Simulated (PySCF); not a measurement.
CH3Cl, triplet, at the geometry of the source list (a higher spin typed on purpose: for a closed-shell molecule this is an excited state), with bond 2-1 at 1.6 times its length.

The PySCF input:
```python
from pyscf import gto, scf, dft

mol = gto.Mole()
mol.atom = '''
    C    -0.14950000   -0.00800000   -0.00390000
    Cl    2.68282000    0.14336000    0.06970000
    H    -0.43590000   -0.64780000   -0.83250000
    H    -0.49370000   -0.42530000    0.93700000
    H    -0.54150000    0.99450000   -0.14280000
'''
mol.basis = 'sto-3g'
mol.spin = 2
mol.verbose = 4
mol.build()

mf = dft.UKS(mol)
mf.xc = 'camb3lyp'
mf.kernel()
mf.analyze()
```

### Question
Predict the <S^2> from CAMB3LYP/STO-3G (PySCF).

### Answer
2.002

### Question
What is the computed dipole moment (CAMB3LYP/STO-3G)?

### Answer
0.14 D

### Question
Estimate the HOMO energy that CAMB3LYP/STO-3G returns for this input.

### Answer
-6.36 eV

### Question
What is the computed number of basis functions (CAMB3LYP/STO-3G)?

### Answer
17

These values belong to the state on which the SCF converged, which isn't shown to be the lowest.
